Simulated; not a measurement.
Stretching the S1–H2 bond in SH (multiplicity 2 held). Energies count from the point at 1.347 Å.


Restricted levels (R-, RO-) in cc, def2 and unpolarised 6-31G sets keep to the state of the molecule at rest. Unrestricted levels (U-) break spin symmetry where that is lower. Full CI gives the lowest state of the spin. Levels need not reach the same state.

Correlated levels freeze the cores.

Programs: an electronic-structure code (Gaussian orbitals). Values without a source in brackets are computed.

The comparison value is 79.63 kcal/mol (FCI/cc-pV(D+d)Z). Full CI is exact for the correlated electrons in its own basis alone.

Task: Order these levels by the size of their error in the energy at R = 5.389 Å, against full CI in the same basis, smallest first: RO-MP2/cc-pV(D+d)Z, U-HF/cc-pV(D+d)Z, U-MP2/cc-pV(D+d)Z, RO-SCS-MP2/cc-pV(D+d)Z, RO-HF/cc-pV(D+d)Z. Give each level's value less the comparison value.

Result: U-MP2/cc-pV(D+d)Z (-2.46 kcal/mol), RO-MP2/cc-pV(D+d)Z (-4.52 kcal/mol), U-HF/cc-pV(D+d)Z (-20.09 kcal/mol), RO-SCS-MP2/cc-pV(D+d)Z (-28.79 kcal/mol), RO-HF/cc-pV(D+d)Z (120.22 kcal/mol)

Doubts at one or more of the structures used: a restricted determinant that unrestricted orbitals would lower (RO-MP2/cc-pV(D+d)Z, RO-SCS-MP2/cc-pV(D+d)Z, RO-HF/cc-pV(D+d)Z); a spin-contaminated determinant (U-HF/cc-pV(D+d)Z, U-MP2/cc-pV(D+d)Z).

The program is a quantum-chemistry and plane-wave code.
